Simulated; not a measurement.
# C4H8ClF: ranking of conformers from a Python script

Wanted for C4H8ClF: a ranking of conformers. SMILES: CC(C)(F)CCl.

Program: the Python package of the program. Level of theory: r2SCAN+D3(BJ)/6-31G*. These are calculated values, not measurements.

## (1) The structure

The script builds its own geometries from the SMILES CC(C)(F)CCl.

The script holds or builds the structure itself.

## (2) The script

run_conformers.py

```python
"""Conformer energies of C4H8ClF."""

import dft as az
from rdkit import Chem
from rdkit.Chem import AllChem


def main() -> None:
    rd = Chem.AddHs(Chem.MolFromSmiles("CC(C)(F)CCl"))
    ids = list(AllChem.EmbedMultipleConfs(rd, numConfs=20, randomSeed=146, pruneRmsThresh=0.4))
    field = [energy for _, energy in AllChem.MMFFOptimizeMoleculeConfs(rd)]
    distinct = {round(e, 2): i for i, e in zip(ids, field)}
    chosen = sorted(distinct.items())[:3]
    found = []
    for force_field, index in chosen:
        system = az.Crystal.molecule()
        for atom, xyz in zip(rd.GetAtoms(), rd.GetConformer(index).GetPositions()):
            system = system.atom(atom.GetSymbol(), xyz.round(5).tolist())
        calculation = system.calculation().basis(gaussian="6-31G*").functional("r2scan", dispersion="d3bj")
        found.append(calculation.run(threads=1, pin="off").report["free_energy_ev"])
    print("conformer   MMFF (kcal/mol)   this level (kJ/mol)")
    for (force_field, index), e in zip(chosen, found):
        print(f"{index:9d} {force_field - chosen[0][0]:17.2f} {96.485332 * (e - min(found)):17.3f}")


if __name__ == "__main__":
    main()
```

## (3) What the engine is handed

The engine receives this input (first run):

```yaml
crystal:
  periodic: [false, false, false]
  atoms:
    - { symbol: C, position_ang: [-1.22123, -0.75689, 0.27129] }
    - { symbol: C, position_ang: [-0.11202, 0.07658, -0.36416] }
    - { symbol: C, position_ang: [1.18367, -0.72377, -0.46149] }
    - { symbol: F, position_ang: [-0.50787, 0.34428, -1.65122] }
    - { symbol: C, position_ang: [0.08012, 1.43017, 0.32758] }
    - { symbol: Cl, position_ang: [0.59933, 1.30906, 2.02607] }
    - { symbol: H, position_ang: [-1.42273, -1.64811, -0.33324] }
    - { symbol: H, position_ang: [-0.96817, -1.08176, 1.28495] }
    - { symbol: H, position_ang: [-2.1561, -0.18749, 0.31033] }
    - { symbol: H, position_ang: [1.03628, -1.61426, -1.08248] }
    - { symbol: H, position_ang: [1.54705, -1.04709, 0.51857] }
    - { symbol: H, position_ang: [1.9668, -0.13072, -0.94597] }
    - { symbol: H, position_ang: [-0.85278, 2.00342, 0.30591] }
    - { symbol: H, position_ang: [0.82767, 2.02657, -0.20614] }
basis:
  gaussian:
    orbitals: "6-31G*"
hamiltonian:
  xc: r2scan
  dispersion: d3bj
```

## (4) Launch

Command:

```console
python run_conformers.py
```

Standard output:

```text
DeckWarning: the engine holds no damping parameters fitted to this dispersion correction and functional, so the run takes those fitted to r2scan beside the three-body term, which d3bj leaves out (hamiltonian.dispersion, under Limitations)
conformer   MMFF (kcal/mol)   this level (kJ/mol)
        0              0.00             0.000
        2              1.14             1.367
```

(Warnings from the package without file and line.)

Run time: 18 s. Hardware: 1 thread of Arm Neoverse V2, shared host; peak memory 0.3 GiB.

## (5) Inputs of later runs

The engine's inputs for the other runs:

Run 2, against run 1:

```diff
@@ -4,14 +4,14 @@
-    - { symbol: C, position_ang: [-1.22123, -0.75689, 0.27129] }
-    - { symbol: C, position_ang: [-0.11202, 0.07658, -0.36416] }
-    - { symbol: C, position_ang: [1.18367, -0.72377, -0.46149] }
-    - { symbol: F, position_ang: [-0.50787, 0.34428, -1.65122] }
-    - { symbol: C, position_ang: [0.08012, 1.43017, 0.32758] }
-    - { symbol: Cl, position_ang: [0.59933, 1.30906, 2.02607] }
-    - { symbol: H, position_ang: [-1.42273, -1.64811, -0.33324] }
-    - { symbol: H, position_ang: [-0.96817, -1.08176, 1.28495] }
-    - { symbol: H, position_ang: [-2.1561, -0.18749, 0.31033] }
-    - { symbol: H, position_ang: [1.03628, -1.61426, -1.08248] }
-    - { symbol: H, position_ang: [1.54705, -1.04709, 0.51857] }
-    - { symbol: H, position_ang: [1.9668, -0.13072, -0.94597] }
-    - { symbol: H, position_ang: [-0.85278, 2.00342, 0.30591] }
-    - { symbol: H, position_ang: [0.82767, 2.02657, -0.20614] }
+    - { symbol: C, position_ang: [-0.32217, 1.40949, -0.13711] }
+    - { symbol: C, position_ang: [0.0137, -0.06336, -0.35502] }
+    - { symbol: C, position_ang: [1.43224, -0.35568, 0.13188] }
+    - { symbol: F, position_ang: [0.00103, -0.3011, -1.701] }
+    - { symbol: C, position_ang: [-0.97383, -1.02179, 0.32165] }
+    - { symbol: Cl, position_ang: [-2.66357, -0.78032, -0.19819] }
+    - { symbol: H, position_ang: [-1.27034, 1.67837, -0.61278] }
+    - { symbol: H, position_ang: [-0.38013, 1.65555, 0.92799] }
+    - { symbol: H, position_ang: [0.43966, 2.04872, -0.59724] }
+    - { symbol: H, position_ang: [1.70524, -1.39572, -0.0774] }
+    - { symbol: H, position_ang: [1.53549, -0.17803, 1.20721] }
+    - { symbol: H, position_ang: [2.1591, 0.27094, -0.3963] }
+    - { symbol: H, position_ang: [-0.72488, -2.05886, 0.07618] }
+    - { symbol: H, position_ang: [-0.95154, -0.90821, 1.41013] }
```

## (6) Run by run

From the records of these 2 runs:

```
run  energy from run 1 (eV)  SCF cycles  CPU time (s)
  1                  0.0000          19           8.9
  2                  0.0142          19             9
```

## (7) Summary of results

| quantity | value |
| --- | --- |
| runs compared | 2 |
| lowest | run 1 |
| next above it by | 0.014 eV |

What this shows: The structures are force-field minima, not relaxed at this level. Of those tried, run 1 is lowest; run 2 lies 0.014 eV above it, too close to rank at these settings. The conformers keep their force-field geometries. A dispersion term here runs with damping parameters fitted for another variant or functional.
